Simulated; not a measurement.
hcp Zn was calculated with PBE (plane waves, PAW).

Settings: plane-wave cutoff 500 eV, 20×12×1 k mesh (along the axes of the cell as run), Fermi–Dirac smearing 0.1 eV, scalar-relativistic PAW data made under PBE.

Task: Estimate the surface energy of the (10-10) face and work function of the (10-10) face that the calculation returns.

Result: 
- surface energy of the (10-10) face: 1.04 J/m²
- work function of the (10-10) face: 4.40 eV

The slab of 12 atoms is relaxed and unreconstructed.

The computed numbers hold no vibrational or temperature effects.

Cost on a shared machine: around 40 core-minutes (rough).
